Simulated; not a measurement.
Worked example: C4H8 + CH6N2 → C3H7N + C2H7N

Species: C4H8 (1-butene) `C=CCC`, singlet; CH6N2 (methylhydrazine) `CNN`, singlet; C3H7N (allylamine) `C=CCN`, singlet; C2H7N (dimethylamine) `CNC`, singlet. The partners trade CH3 for NH2: C–CH3 and N–NH2 bonds give way to C–NH2 and N–CH3.

Shapes, held fixed at every level: PBE0-D4/def2-TZVP. Flexible molecules stand in one conformer, not always the lowest. Programs: an electronic-structure code. The zero-point and thermal change to 298 K, harmonic and unscaled (PBE0-D4/def2-TZVP), is +0.2 kJ/mol.

At CCSD(T)/CBS estimate; 1 Eh = 2625.50 kJ/mol:

```
species  energy (Eh)
   C4H8  -157.006727
  CH6N2  -151.016748
  C3H7N  -173.039814
  C2H7N  -135.003207
```

Q: Work out ΔH(298 K) of the reaction at this level.

A: 
1. Products less reactants: (-173.039814) + (-135.003207) − [(-157.006727) + (-151.016748)] = -0.019546 Eh = -51.3 kJ/mol.
2. With the thermal change: -51.3 + (+0.2) = -51.1 kJ/mol.

Other levels give -53.9 (HF/def2-TZVPP) to -47.0 kJ/mol (wB97X-V/def2-TZVPP). No measured value is set beside it here. The CBS estimate extrapolates MP2 from def2-TZVPP and def2-QZVPP and adds CCSD(T) − MP2 in the triple-zeta set, cores frozen.

Cost: 20 of the runs behind this (inputs of 9 to 12 atoms) took 1.4 s to 1.8 min of wall time each (median 5.2 s), on 2 threads (processor not recorded). Of these: wB97X-V/def2-TZVPP single point (4 runs), 4.9 to 5.5 s each; PBE0-D4/def2-TZVP vibrational analysis (4 runs), 61 s to 1.8 min each. This isn't a like-for-like benchmark. The program was a development build.
